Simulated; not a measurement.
The input, for the program:

```yaml
crystal:
  periodic: [false, false, false]
  atoms:
    - {symbol: O, position_ang: [0.000000, -0.068894, 0.000000]}
    - {symbol: H, position_ang: [0.000000, 0.546791, 0.758953]}
    - {symbol: H, position_ang: [0.000000, 0.546791, -0.758953]}
basis:
  gaussian: {orbitals: aug-cc-pVDZ}
total_charge: -1
magnetization: {spin_polarized: false, initial_magnetization: 1}
correlation: {method: sc_nevpt2, electrons: outside_noble_gas, active_space: {window: {electrons: 3, orbitals: 5}, states: [{multiplicity: 2, weights: [1, 1]}, {multiplicity: 4, weights: [1]}]}}
output: {forces: true}
```

```sh
$ dft run in.yaml --threads 1 --pin off --events-out ev --progress --plain --max-ram 2393MiB
```

**Question.** Roughly how long does this take on 1 thread of Intel Xeon 6975P-C, shared host, and how much host memory?

**Answer.** 1.9 s wall and 0.14 GiB.

```
657 factors; integrals over basis functions are off by at most 2.3e-7 eV
mean field evaluation 1: about -2065.9695 eV, gradient 3.0e1 eV
mean field evaluation 2: about -2065.9713 eV, gradient 3.0e1 eV
mean field evaluation 4: about -2068.1853 eV, gradient 1.8e0 eV
mean field evaluation 8: about -2068.2023 eV, gradient 1.7e-4 eV
mean field evaluation 16: about -2067.5608 eV, gradient 2.9e-5 eV
mean field evaluation 32: about -2067.5608 eV, gradient 2.9e-2 eV
a density is far from that of the atoms, so the factors are made again for it
674 factors; integrals over basis functions are off by at most 1.7e-7 eV
mean field evaluation 64: about -2067.5608 eV, gradient 2.5e-6 eV
mean field -2068.20228293 eV, -76.0050320199 hartree, gradient 1.3e-6 eV, S^2 0.750000; 7 other end points of the search recorded, 0 dependent functions left out
reference -2068.20228293 eV, -76.0050320199 hartree; 6, 5 occupied and 35, 36 virtual orbitals, 674 factors
state -2068.39683455 eV, -76.0121816600 hartree
state -2067.68339286 eV, -75.9859631616 hartree
state -2068.39683455 eV, -76.0121816600 hartree; corrected -2074.58928687 eV, -76.2397500852 hartree
state -2067.68339286 eV, -75.9859631616 hartree; corrected -2073.84002001 eV, -76.2122150359 hartree
state -2061.90638772 eV, -75.7736621384 hartree
state -2061.90638772 eV, -75.7736621384 hartree; corrected -2067.52517071 eV, -75.9801486045 hartree
the calculation of the forces begins
WARN: the results are in doubt because the forces break the atoms' symmetry
Total energy: -2071.98482586 eV, -76.1440379086 hartree
Atom 0 at     0.000000    -0.068894     0.000000 Å, force    -0.000000    -1.108261    -0.389795 eV/Å
Atom 1 at     0.000000     0.546791     0.758953 Å, force     0.000000     0.712237     1.261774 eV/Å
Atom 2 at     0.000000     0.546791    -0.758953 Å, force     0.000000     0.396024    -0.871979 eV/Å
Dipole moment:    -0.000000    -0.576883     0.104460 e Å
In doubt: the forces break the atoms' symmetry
```

The total printed last is the weighted mean of the 3 states, 2.604 eV above the lowest of them, and is no single state's energy.
